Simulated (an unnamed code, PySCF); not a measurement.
Pair of molecules: HCl (SMILES Cl) (first 2 atoms) with H2S (SMILES S); geometry from B3LYP-D3(BJ)/def2-TZVP, rigid monomers moved along the line of their centres of mass till H2···S3 is 2.75 Å.
(charge 0, multiplicity 1):
```
atom    x (Å)    y (Å)    z (Å)
----  -------  -------  -------
Cl     0.5536   0.1862  -0.6266
H      0.4726   0.3489   0.6605
S      0.2526   0.4474   3.3957
H     -0.8786  -0.2769   3.3729
H      1.0226  -0.6440   3.5390
```

Counterpoise-corrected where a basis set is named; no monomer relaxation. Rows marked so take none.

Correlated levels freeze the cores. Rows in LANL2DZ carry no dispersion term and start afresh at each structure. LANL2DZ brings its own core potentials from Na on.

Run with the unnamed code (Gaussian basis) for Hartree–Fock, density functionals and correlated methods; PySCF for LANL2DZ rows.

Give the interaction energy at the level B3LYP/LANL2DZ (no counterpoise).

-13 kJ/mol

The unnamed code is a first-principles code.
